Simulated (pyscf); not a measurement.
## Atom transfer: O=V(Cl)(Cl)–Cl + H atom (H•) → [O=V(Cl)–Cl]• + hydrogen chloride (HCl)

Gas phase, doublet surface, charge 0. Bonds broken: V2–Cl3. Bonds formed: Cl3–H6. Single points on ωB97X-D3(BJ)/def2-SVP structures (PySCF, gas phase).

Transition state (Å):

```xyz
6

O     -1.3608    -0.4722     1.4562
V     -1.6515    -0.3761    -0.0332
Cl    -0.5654     1.2955    -0.8152
Cl    -3.7525    -0.2405    -0.3630
Cl    -0.7132    -2.0159    -1.0187
H      0.8918     0.2818    -1.8447
```

One imaginary mode, 1153i cm⁻¹; descent along it reached the two sides named, in the forms told below.

```csv
bond,change,reactant side (Å),saddle,product side
V2–Cl3,breaks,2.122,2.141,2.489
Cl3–H6,forms,3.5,2.052,1.305
```

Electronic energies relative to the separated reactants (kcal/mol):

```csv
level,barrier,reaction energy,reverse barrier
ωB97X-D3(BJ)/def2-TZVP,5.8,-32.4,38.1
PBE/def2-TZVP,0.9,-17.3,18.1
r²SCAN/def2-TZVP,-0.3,-20.1,19.7
B3LYP-D3(BJ)/def2-TZVP,0.5,-29.5,30.0
PBE0-D3(BJ)/def2-TZVP,2.4,-29.2,31.7
M06-2X/def2-TZVP,5.0,-44.7,49.7
ωB97M-D3(BJ)/def2-TZVP,5.5,-37.6,43.0
HF/def2-TZVP,5.8,-80.3,86.1
```

With ωB97M-D3(BJ)/def2-TZVP energies and thermal terms (ideal gas, 1 atm, RRHO with modes under 100 cm⁻¹ raised to 100, one conformer, R ln 2 for chiral ones without a mode under 150 cm⁻¹), in kcal/mol:

| T (K) | ΔH‡ | ΔG‡ | ΔH | ΔG |
|---|---|---|---|---|
| 298 | 5.2 | 10.9 | -34.9 | -39.0 |
| 600 | 4.9 | 16.8 | -35.9 | -42.8 |
| 900 | 4.6 | 22.8 | -36.9 | -46.0 |
| 1200 | 4.3 | 28.9 | -37.9 | -48.9 |

On the product side the descent ends in an adduct with a Cl–V contact, 18.1 kcal/mol under the separated species and 56.3 kcal/mol under the saddle at ωB97X-D3(BJ)/def2-TZVP. At r²SCAN this geometry lies under the reactants; that is no barrier but a single point on another level's saddle; whether r²SCAN has a saddle of its own, and how high, was not checked. What is counted as broken (Cl–V) persists as a longer contact in the product adduct; parting that adduct is a step of its own. This saddle turned up in a search for another step; its sides and bond changes are read from the two ends of the descent. One saddle was located; it need not be the lowest between these sides. The angle at the transferred Cl is 99°: a side-on saddle. Open-shell species with a d-block atom are single-reference here; other states, and whether the spin sits on metal or ligand, were not checked.
